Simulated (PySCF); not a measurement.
Gas-phase reaction: 2 CHF3 + CH4 ⇌ 6 F + C3H6 (propylene)

Method: PySCF energies (xtb for GFN2) plus ideal-gas RRHO corrections (1 bar). Table values come from the NASA 1993 polynomials. † marks an energy on the PBE0/def2-TZVP geometry and frequencies; other levels use their own. MP2 freezes the core. 6-31G* has spherical d functions here. Open shells (unrestricted): F (multiplicity 2, electronic degeneracy 6); the rest are closed-shell singlets. GFN2 has no spin-polarisation term. Spin-orbit splitting is ignored; it lowers the true energy and changes the entropy of F. MP2 isn't extrapolated to the basis-set limit; its ΔH°(298 K) is 1977.8 kJ in def2-SVP and 2054.6 kJ in def2-TZVPP. The harmonic model lacks anharmonicity and excited electronic states, which grow with temperature; levels with a mode under 35 cm⁻¹ are left out. Internal rotation in C3H6 (propylene) is treated as a harmonic vibration of one conformer, which makes the entropy rough. The table's entry may be an old estimate for CHF3 (not checked at source).

| level | ΔH°(298 K), kJ | minus table | ΔG°(1400 K), kJ |
|---|---|---|---|
| table | 1957.2 | - | 1195.3 |
| BLYP/def2-TZVP† | 1990.8 | 33.6 | 1222.4 |
| GFN2-xTB | 1845.6 | -111.6 | 1086.2 |
| HF/6-31G* | 1226.5 | -730.7 | 452.0 |
| HF/def2-TZVP† | 1222.6 | -734.6 | 454.2 |
| MP2/def2-TZVPP† | 2054.6 | 97.4 | 1286.2 |
| PBE/def2-TZVP† | 2083.9 | 126.7 | 1315.6 |
| PBE0/def2-QZVP† | 1950.6 | -6.6 | 1182.2 |
| PBE0/def2-SVP† | 2005.5 | 48.3 | 1237.2 |
| PBE0/def2-TZVP | 1950.4 | -6.8 | 1182.0 |
| LDA/def2-TZVP† | 2530.3 | 573.1 | 1761.9 |
| ωB97M-V/def2-TZVP† | 1977.8 | 20.6 | 1209.4 |
